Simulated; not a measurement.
The input, for the program:

```yaml
crystal:
  periodic: [false, false, false]
  atoms:
    - {symbol: Ga, position_ang: [0.000000, 0.000000, 0.000000]}
    - {symbol: Br, position_ang: [0.000000, 0.000000, 2.245200]}
basis:
  gaussian: {orbitals: aug-cc-pVDZ}
total_charge: 1
magnetization: {spin_polarized: false, initial_magnetization: 3}
hamiltonian: {pseudopotentials: {relativity: scalar}}
correlation: {method: mp2, electrons: outside_noble_gas}
```

```sh
$ dft run in.yaml --threads 1 --pin off --events-out ev --progress --plain --max-ram 2393MiB
```

The program prints:

```
804 factors; integrals over basis functions are off by at most 9.1e-4 eV
mean field evaluation 1: about -123400.2304 eV, gradient 7.9e0 eV
mean field evaluation 2: about -123400.2317 eV, gradient 7.9e0 eV
mean field evaluation 4: about -123401.0048 eV, gradient 1.3e0 eV
mean field evaluation 8: about -123401.0323 eV, gradient 5.2e-4 eV
mean field evaluation 16: about -123401.0323 eV, gradient 4.4e-5 eV
mean field evaluation 32: about -123400.8597 eV, gradient 2.9e-1 eV
mean field evaluation 64: about -123400.8252 eV, gradient 7.4e-5 eV
mean field -123401.03226873 eV, -4534.9042916519 hartree, gradient 1.2e-6 eV, S^2 3.750000; 9 other end points of the search recorded, 0 dependent functions left out
mean field evaluation 96: about -123401.1592 eV, gradient 1.1e0 eV
28 core orbitals not correlated: weight in the atoms' cores, before any rotation towards them, 0.957 or more for the frozen orbitals, at most 0.044 for the correlated occupied ones
reference -123401.03226873 eV, -4534.9042916519 hartree; 6, 3 occupied and 38, 41 virtual orbitals, 804 factors
second order -3.03178320 eV of doubles, -0.08183013 eV of singles
Total energy: -123404.14588206 eV, -4535.0187148314 hartree
Relativity: scalar
```

Ran on 1 thread of INTEL XEON PLATINUM 8581C, shared host: 9.5 s wall, 0.23 GiB peak host memory.

Hardware: one thread of Intel Xeon Platinum 8581C. The machine was shared with other jobs. The program was a development build.
